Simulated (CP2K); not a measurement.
# A workflow on C4H7N (SMILES C=CC(=C)N)

Aim: a geometry optimisation (singlet C4H7N, MNDOD), then energy and forces (doublet C4H7N+, MNDOD), then a structure relaxation (doublet C4H7N+, MNDOD), then energy and forces (singlet C4H7N, MNDOD) of C4H7N. 

The calculation is run with CP2K 2026.2.

1 further run of the same task is left out (it didn't finish).

### 1 The molecule

C4H7N: 12 atoms, total charge 0, spin state singlet. SMILES: `C=CC(=C)N`. The coordinates come from a PBE0-D4/def2-TZVP relaxation. This is one conformer, not always the lowest. The run starts from this shape.

Bond lengths: C1–C2 1.331 Å, C2–C3 1.461 Å, C3–C4 1.342 Å, C3–N5 1.387 Å, C1–H6 1.083 Å, C1–H7 1.084 Å, C2–H8 1.085 Å, C4–H9 1.081 Å, C4–H10 1.084 Å, N5–H11 1.008 Å, N5–H12 1.007 Å. Some angles: C1–C2–C3 125.7°, C2–C3–C4 119.9°, C2–C3–N5 116.6°, C4–C3–N5 123.5°, C1–C2–H8 119.5°, C3–C2–H8 114.7°, C2–C1–H6 121.0°, C2–C1–H7 122.3°, C3–C4–H9 120.3°, C3–C4–H10 122.0°.

### 2 A geometry optimisation at MNDOD (run 1)

run.inp reads:

```
&GLOBAL
 PROJECT_NAME run
 RUN_TYPE GEO_OPT
 PRINT_LEVEL LOW
&END GLOBAL

&MOTION
 &GEO_OPT
  OPTIMIZER LBFGS
  MAX_ITER 100
  MAX_FORCE 4.5E-04
  RMS_FORCE 3.0E-04
 &END GEO_OPT
 &PRINT
  &TRAJECTORY
   &EACH
    GEO_OPT 1
   &END EACH
  &END TRAJECTORY
  &FORCES ON
   &EACH
    GEO_OPT 1
   &END EACH
  &END FORCES
  &RESTART OFF
  &END RESTART
  &RESTART_HISTORY OFF
  &END RESTART_HISTORY
 &END PRINT
&END MOTION

&FORCE_EVAL
 METHOD Quickstep
 &DFT
  CHARGE 0
  MULTIPLICITY 1
  &QS
   METHOD MNDOD
   EPS_DEFAULT 1.0E-10
   &SE
    &COULOMB
     CUTOFF [angstrom] 50
     RC_RANGE [angstrom] 0
    &END COULOMB
    &EXCHANGE
     CUTOFF [angstrom] 50
     RC_RANGE [angstrom] 0
    &END EXCHANGE
   &END SE
  &END QS
  &POISSON
   PERIODIC NONE
   POISSON_SOLVER ANALYTIC
  &END POISSON
  &SCF
   SCF_GUESS ATOMIC
   EPS_SCF 1.0E-06
   MAX_SCF 80
   &DIAGONALIZATION
    ALGORITHM STANDARD
   &END DIAGONALIZATION
   &MIXING
    METHOD DIRECT_P_MIXING
    ALPHA 0.4
   &END MIXING
  &END SCF
  &PRINT
   &MOMENTS
    PERIODIC F
    REFERENCE COM
    MAX_MOMENT 1
   &END MOMENTS
   &MULLIKEN OFF
   &END MULLIKEN
   &HIRSHFELD OFF
   &END HIRSHFELD
  &END PRINT
 &END DFT
 &SUBSYS
  &CELL
   ABC [angstrom] 13 9.5 11.9
   PERIODIC NONE
  &END CELL
  &COORD
   SCALED T
   C    0.35921154   0.54176316   0.56097059
   C    0.45958077   0.53063684   0.58106303
   C    0.53687308   0.48012105   0.50156723
   C    0.63347308   0.45628947   0.53650840
   N    0.50328846   0.45301579   0.39305462
   H    0.30715000   0.58103684   0.62471849
   H    0.32511923   0.50953158   0.48188655
   H    0.48963462   0.56079474   0.66266807
   H    0.65371154   0.47070000   0.62384454
   H    0.69285000   0.41896316   0.47996218
   H    0.45131154   0.52260526   0.36360924
   H    0.56025769   0.43580526   0.33733193
  &END COORD
 &END SUBSYS
&END FORCE_EVAL
```

Started as:

```bash
OMP_NUM_THREADS=1 cp2k.psmp -i run.inp -o run.out
```

What it wrote:

```text
CP2K| version string:                                       CP2K version 2026.2
 CP2K| Input file name                                                   run.inp

 GLOBAL| Basis set file name                                           BASIS_SET
 GLOBAL| Potential file name                                           POTENTIAL
 GLOBAL| Coordinate file name                                      __STD_INPUT__
 GLOBAL| Method name                                                        CP2K
 GLOBAL| Project name                                                        run
 GLOBAL| Run type                                                        GEO_OPT
 GLOBAL| FFT library                                                       FFTW3
 GLOBAL| Diagonalization library                                       ScaLAPACK
 GLOBAL| Global print level                                                  LOW
 GLOBAL| Total number of message passing processes                             1
 GLOBAL| Number of threads for this process                                    1
 GLOBAL| CPU model name                          AMD EPYC 7R43 64-Core Processor

 GENERATE|  Preliminary Number of Bonds generated:                             0
 GENERATE|  Achieved consistency in connectivity generation.

                                   2008 - 2015

 SEMIEMPIRICAL|                             Coulomb Integral cutoff/taper values
 SEMIEMPIRICAL| Cutoff [a.u.]                                             94.486
 SEMIEMPIRICAL| Taper  [a.u.]                                             94.486
 SEMIEMPIRICAL| Range  [a.u.]                                              0.000

 SEMIEMPIRICAL|                            Exchange Integral cutoff/taper values
 SEMIEMPIRICAL| Cutoff [a.u.]                                             94.486
 SEMIEMPIRICAL| Taper  [a.u.]                                             94.486
 SEMIEMPIRICAL| Range  [a.u.]                                              0.000

 TOTAL NUMBERS AND MAXIMUM NUMBERS

  Total number of            - Atomic kinds:                                   3
                             - Atoms:                                         12
                             - Shell sets:                                    17
                             - Shells:                                        17
                             - Primitive Cartesian functions:                102
                             - Cartesian basis functions:                     27
                             - Spherical basis functions:                     27

  Maximum angular momentum of the orbital basis functions:                     1

 SCF PARAMETERS         Density guess:                                    ATOMIC
                        --------------------------------------------------------
                        max_scf:                                              80
                        max_scf_history:                                       0
                        max_diis:                                              4
                        --------------------------------------------------------
                        eps_scf:                                        1.00E-06
                        eps_scf_history:                                0.00E+00
                        eps_diis:                                       1.00E-01
                        eps_eigval:                                     1.00E-05
                        --------------------------------------------------------
                        level_shift [a.u.]:                             0.000000
                        --------------------------------------------------------
                        Mixing method:                           DIRECT_P_MIXING
                        --------------------------------------------------------
                        No outer SCF

 *******************************************************************************
 ***                     STARTING GEOMETRY OPTIMIZATION                      ***
 ***                                 L-BFGS                                  ***
 *******************************************************************************

 L-BFGS| RUNNING THE L-BFGS-B CODE
 L-BFGS| Machine precision = 2.220D-16

 L-BFGS| N =           36    M =            5
 L-BFGS| This problem is unconstrained.

 L-BFGS| At X0         0 variables are exactly at the bounds

 --------------------------
 OPTIMIZATION STEP:      1
 --------------------------

 Extrapolation method: initial_guess

 Number of electrons:                                                         28
 Number of occupied orbitals:                                                 14
 Number of molecular orbitals:                                                14

 Number of orbital functions:                                                 27
 Number of independent orbital functions:                                     27

 SCF WAVEFUNCTION OPTIMIZATION

[... 78 lines left out ...]
  Heat of formation [kcal/mol]:                               143.70546548307371
[... 69 lines left out ...]
 OPT| Maximum step size is converged                                          NO
[... 74 lines left out ...]
 OPT| Total energy [hartree]                                      -30.0159419865
[... 69 lines left out ...]
 SE_DIPOLE| Moment [Debye]         -0.20329800      -1.32201321       0.36874116
[... 74 lines left out ...]
 SE_DIPOLE| Dipole type                                             non-periodic
[... 70 lines left out ...]
  Total energy [eV]:                                         -816.85454991852384
[... 54 lines left out ...]
  Step     Update method      Time    Convergence         Total energy    Change
[... 53 lines left out ...]
 OPT| Convergence limit for RMS gradient                            0.0003000000
[... 69 lines left out ...]
 OPT| Convergence limit for maximum gradient                        0.0004500000
[... 69 lines left out ...]
 OPT| Convergence limit for RMS step size                           0.0015000000
[... 69 lines left out ...]
 OPT| Convergence limit for maximum step size                       0.0030000000
[... 58 lines left out ...]
 SE_DIPOLE| Derivative [a.u.]       0.00000000       0.00000000       0.00000000
[... 71 lines left out ...]
 SE_DIPOLE| Moment [a.u.]          -0.08543522      -0.52822711       0.12365361
[... 69 lines left out ...]
  Heat of formation [kcal/mol]:                                31.86753014497192
[... 63 lines left out ...]
  *** SCF run converged in     9 steps ***
[... 42 lines left out ...]
 OPT| RMS gradient is converged                                               NO
[... 70 lines left out ...]
 OPT| Maximum gradient is converged                                           NO
[... 69 lines left out ...]
 OPT| RMS step size is converged                                             YES
[... 69 lines left out ...]
 OPT| Maximum step size is converged                                          NO
[... 66 lines left out ...]
 OPT| Total energy [hartree]                                      -30.0202902725
[... 49 lines left out ...]
 SE_DIPOLE| Derivative [a.u.]       0.00000000       0.00000000       0.00000000
[... 72 lines left out ...]
 SE_DIPOLE| Moment [a.u.]          -0.23333150      -0.38335525       0.01568905
[... 70 lines left out ...]
  Heat of formation [kcal/mol]:                                30.10063081411315
[... 63 lines left out ...]
  *** SCF run converged in     9 steps ***
[... 42 lines left out ...]
 OPT| RMS gradient is converged                                               NO
[... 70 lines left out ...]
 OPT| Maximum gradient is converged                                           NO
[... 70 lines left out ...]
 OPT| RMS step size is converged                                              NO
[... 68 lines left out ...]
 OPT| Maximum step size is converged                                          NO
[... 66 lines left out ...]
 OPT| Total energy [hartree]                                      -30.0230203906
[... 64 lines left out ...]
 SE_DIPOLE| Moment [Debye]         -0.52029028      -1.07391505      -0.01514250
[... 72 lines left out ...]
 SE_DIPOLE| Dipole type                                             non-periodic
[... 69 lines left out ...]
  Total energy [eV]:                                         -816.96883001746914
[... 54 lines left out ...]
  Step     Update method      Time    Convergence         Total energy    Change
[... 54 lines left out ...]
 OPT| Convergence limit for RMS gradient                            0.0003000000
[... 70 lines left out ...]
 OPT| Convergence limit for maximum gradient                        0.0004500000
[... 69 lines left out ...]
 OPT| Convergence limit for RMS step size                           0.0015000000
[... 69 lines left out ...]
 OPT| Convergence limit for maximum step size                       0.0030000000
[... 57 lines left out ...]
 SE_DIPOLE| Derivative [a.u.]       0.00000000       0.00000000       0.00000000
[... 70 lines left out ...]
 SE_DIPOLE| Moment [a.u.]          -0.18889924      -0.44885079      -0.02907780
[... 70 lines left out ...]
  Heat of formation [kcal/mol]:                                29.98466849843446
[... 63 lines left out ...]
  *** SCF run converged in     9 steps ***
[... 1 line left out ...]
  Core-core repulsion energy [eV]:                           2042.64602418446930
  Core Hamiltonian energy [eV]:                             -1260.67781467819759
  Two-electron integral energy [eV]:                        -3197.87628755276955
  Electronic energy [eV]:                                   -2859.61595845458214

  Total energy [eV]:                                         -816.96993427011307

  Atomic reference energy [eV]:                               818.27015979667442
  Heat of formation [kcal/mol]:                                29.98391532314271

 SE_DIPOLE| Dipole type                                             non-periodic
 SE_DIPOLE| Moment [a.u.]          -0.18923273      -0.44816923      -0.02896143
 SE_DIPOLE| Moment [Debye]         -0.48098157      -1.13913246      -0.07361261
 SE_DIPOLE| Derivative [a.u.]       0.00000000       0.00000000       0.00000000

 ENERGY| Total FORCE_EVAL ( QS ) energy [hartree]            -30.023093958644786

 L-BFGS| At iterate   88    f= -3.00231D+01    |proj g|=  2.70333D-04

 OPT| **************************************************************************
 OPT| Step number                                                             88
 OPT| Optimization method                                                  LBFGS
 OPT| Total energy [hartree]                                      -30.0230939586
 OPT| Effective energy change [hartree]                            -0.0000012003
 OPT| Decrease in energy                                                     YES
 OPT| Used time [s]                                                        0.020
 OPT|
 OPT| Maximum step size                                             0.0021683140
 OPT| Convergence limit for maximum step size                       0.0030000000
 OPT| Maximum step size is converged                                         YES
 OPT|
 OPT| RMS step size                                                 0.0008916230
 OPT| Convergence limit for RMS step size                           0.0015000000
 OPT| RMS step size is converged                                             YES
 OPT|
 OPT| Maximum gradient                                              0.0002703325
 OPT| Convergence limit for maximum gradient                        0.0004500000
 OPT| Maximum gradient is converged                                          YES
 OPT|
 OPT| RMS gradient                                                  0.0001301122
 OPT| Convergence limit for RMS gradient                            0.0003000000
 OPT| RMS gradient is converged                                              YES
 OPT| **************************************************************************
 OPT| Estimated peak process memory after this step [MiB]                    188

 *******************************************************************************
 ***                    GEOMETRY OPTIMIZATION COMPLETED                      ***
 *******************************************************************************

 write_final_structure: Optimization converged, writing XYZ file gladly:
  run-FINAL-1_88.xyz

 write_final_structure: Optimization converged, writing CIF file gladly:
  run-FINAL-1_88.cif

 write_final_structure: Done!

                    Reevaluating energy at the minimum

 Extrapolation method: ASPC

 Number of electrons:                                                         28
 Number of occupied orbitals:                                                 14
 Number of molecular orbitals:                                                14

 Number of orbital functions:                                                 27
 Number of independent orbital functions:                                     27

 SCF WAVEFUNCTION OPTIMIZATION

  Step     Update method      Time    Convergence         Total energy    Change
  ------------------------------------------------------------------------------
     1 P_Mix/Diag. 0.40E+00    0.0     0.00177766       -30.0230738228 -3.00E+01
     2 P_Mix/Diag. 0.40E+00    0.0     0.00139952       -30.0230789123 -5.09E-06
     3 DIIS/Diag.  0.16E-03    0.0     0.00206519       -30.0230830397 -4.13E-06
     4 DIIS/Diag.  0.62E-04    0.0     0.00013559       -30.0230938873 -1.08E-05
     5 DIIS/Diag.  0.10E-03    0.0     0.00009209       -30.0230937681  1.19E-07
     6 DIIS/Diag.  0.75E-04    0.0     0.00026889       -30.0230938540 -8.59E-08
     7 DIIS/Diag.  0.12E-05    0.0     0.00000427       -30.0230939586 -1.05E-07
     8 DIIS/Diag.  0.24E-06    0.0     0.00000065       -30.0230939586 -2.55E-11

  *** SCF run converged in     8 steps ***

  Core-core repulsion energy [eV]:                           2042.64602418446930
  Core Hamiltonian energy [eV]:                             -1260.67777708963445
  Two-electron integral energy [eV]:                        -3197.87636272990130
  Electronic energy [eV]:                                   -2859.61595845458532

  Total energy [eV]:                                         -816.96993427011603

  Atomic reference energy [eV]:                               818.27015979667442
  Heat of formation [kcal/mol]:                                29.98391532307583

 SE_DIPOLE| Dipole type                                             non-periodic
 SE_DIPOLE| Moment [a.u.]          -0.18923304      -0.44816905      -0.02896149
 SE_DIPOLE| Moment [Debye]         -0.48098237      -1.13913200      -0.07361276
 SE_DIPOLE| Derivative [a.u.]       0.00000000       0.00000000       0.00000000

 ENERGY| Total FORCE_EVAL ( QS ) energy [hartree]            -30.023093958643919

 MEMORY| Estimated peak process memory [MiB]                                 188

 -------------------------------------------------------------------------------
 -                                                                             -
 -                                T I M I N G                                  -
 -                                                                             -
 -------------------------------------------------------------------------------
 SUBROUTINE                       CALLS  ASD         SELF TIME        TOTAL TIME
                                MAXIMUM       AVERAGE  MAXIMUM  AVERAGE  MAXIMUM
 CP2K                                 1  1.0    0.004    0.004    1.983    1.983
 cp_geo_opt                           1  2.0    0.000    0.000    1.973    1.973
 geoopt_lbfgs                         1  3.0    0.002    0.002    1.973    1.973
 cp_opt_gopt_step                    88  4.0    0.012    0.012    1.954    1.954
 cp_eval_at                          91  5.0    0.009    0.009    1.938    1.938
 qs_forces                           90  6.0    0.005    0.005    1.913    1.913
 qs_energies                         91  7.0    0.002    0.002    1.720    1.720
 scf_env_do_scf                      91  8.0    0.002    0.002    1.524    1.524
 scf_env_do_scf_inner_loop          902  9.0    0.032    0.032    1.522    1.522
 qs_scf_new_mos                     902 10.0    0.006    0.006    1.043    1.043
 calculate_dm_sparse                992 11.0    0.002    0.002    0.566    0.566
 cp_dbcsr_plus_fm_fm_t              992 12.0    0.008    0.008    0.563    0.563
 dbcsr_multiply_generic             992 13.0    0.029    0.029    0.453    0.453
 rebuild_ks_matrix                  992 10.7    0.001    0.001    0.448    0.448
 build_se_fock_matrix               992 11.7    0.008    0.008    0.447    0.447
 -------------------------------------------------------------------------------

 -------------------------------------------------------------------------------
```

Run time: 3 s. Hardware: 1 thread of AMD EPYC 7R43 (Zen 3), shared host; peak memory 0.18 GiB.

The path in brief:

```csv
step,energy from the first frame kept (eV),largest force (eV/Å)
1,0.0000,1.2827
5,-0.1126,0.5045
9,-0.1389,0.3775
13,-0.1468,0.7169
17,-0.1517,0.0688
21,-0.1539,0.1602
25,-0.1561,0.1539
29,-0.1590,0.1299
33,-0.1629,0.0960
37,-0.1685,0.4311
41,-0.1770,0.2516
45,-0.1817,0.2491
49,-0.1840,0.0756
53,-0.1877,0.3369
57,-0.1951,0.2195
61,-0.2007,0.1801
65,-0.2106,0.1538
69,-0.2201,0.1816
73,-0.2238,0.1978
77,-0.2260,0.1749
81,-0.2271,0.1202
85,-0.2277,0.0345
89,-0.2280,0.0164
```

After the run. Bond lengths: C1–C2 1.341 Å, C2–C3 1.484 Å, C3–C4 1.352 Å, C3–N5 1.430 Å, C1–H6 1.090 Å, C1–H7 1.089 Å, C2–H8 1.096 Å, C4–H9 1.088 Å, C4–H10 1.088 Å, N5–H11 1.008 Å, N5–H12 1.008 Å. Some angles: C1–C2–C3 125.6°, C2–C3–C4 122.6°, C2–C3–N5 114.8°, C4–C3–N5 122.4°, C1–C2–H8 120.3°, C3–C2–H8 114.1°, C2–C1–H6 122.2°, C2–C1–H7 124.2°, C3–C4–H9 122.3°, C3–C4–H10 124.3°.

(Part 1 of 4 ends here.)
